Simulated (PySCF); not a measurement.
Dipole moment and polarisability of `CC(=S)CS`

C3H6S2.
SMILES with atom numbers: `[CH3:1][C:2](=[S:3])[CH2:4][SH:5]` (hydrogens: H6, H7, H8 on C1; H9, H10 on C4; H11 on S5)

Structure used (PBE0-D3(BJ)/def2-SVP), in Å, numbered top down from 1:
```xyz
11
C3H6S2 angstrom
C     -1.450   -0.100   -0.198
C     -0.288   -0.155    0.740
S     -0.430   -0.005    2.355
C      1.063   -0.341    0.108
S      1.618    1.198   -0.703
H     -1.241    0.610   -1.015
H     -1.591   -1.092   -0.663
H     -2.371    0.184    0.322
H      1.802   -0.666    0.851
H      1.018   -1.082   -0.707
H      1.634    1.936    0.428
```

Level: CAM-B3LYP/def2-SVPD (PySCF), static field, nuclei fixed, core orbitals frozen in the response. The polarisability tensor in these axes (au):

```
x   79.89  5.97 -8.03
y    5.97 67.32 -4.02
z   -8.03 -4.02 94.98
```

Question: Give the principal values, the mean and the anisotropy Δα = √{½[(α1 − α2)² + (α2 − α3)² + (α1 − α3)²]}.

Answer: Principal values 64.91, 77.66 and 99.61 au; mean 80.73 au = 11.96 Å³ = 13.31 × 10⁻⁴⁰ C²·m²/J; Δα = 30.40 au (38 % of the mean).

Question: What is the dipole moment, and where does it point?

Answer: (-0.19, -0.75, -1.65) D, 1.83 D in size, pointing from the negative to the positive side. Measured along this direction, the outermost atoms are S3 at the negative end and H7 at the positive end.

Question: In TDDFT the mean static polarisability is Σ f/ω² over all singlet excitations (ω in hartree). How much of it do the 10 lowest give? Their energies (eV) and oscillator strengths: 2.50, 0.0003; 4.43, 0.0180; 5.58, 0.2608; 5.77, 0.0062; 6.12, 0.0992; 6.31, 0.0053; 6.44, 0.0196; 6.71, 0.0109; 6.78, 0.0041; 7.19, 0.0079.

Answer: They add up to 9.82 au, 12.2 % of the 80.73 au; the largest single term is 6.19 au, from the state at 5.58 eV. Terms in order: 0.04, 0.68, 6.19, 0.14, 1.96, 0.10, 0.35, 0.18, 0.07, 0.11 au. Higher excitations give the rest. The strengths listed sum to 0.432.

Question: What molar refraction does this α imply?

Answer: Lorentz–Lorenz: R = (4π/3)N_A α = 2.5225 cm³/(mol·Å³) × 11.96 Å³ = 30.2 cm³/mol, in the limit of long wavelengths.

Question: Rayleigh depolarisation ratio (linearly polarised light, static tensor)?

Answer: ρ = 3Δα²/(45ᾱ² + 4Δα²) = 2772.8/(293273 + 3697.1) = 0.00934.

The structure is a single PBE0-D3(BJ)/def2-SVP conformer in the gas phase; no vibrational or solvent corrections.

Timing: the TDDFT CAM-B3LYP/def2-SVPD run behind this (11 atoms in its input) needed 2 min (wall time) on one thread (processor not recorded).
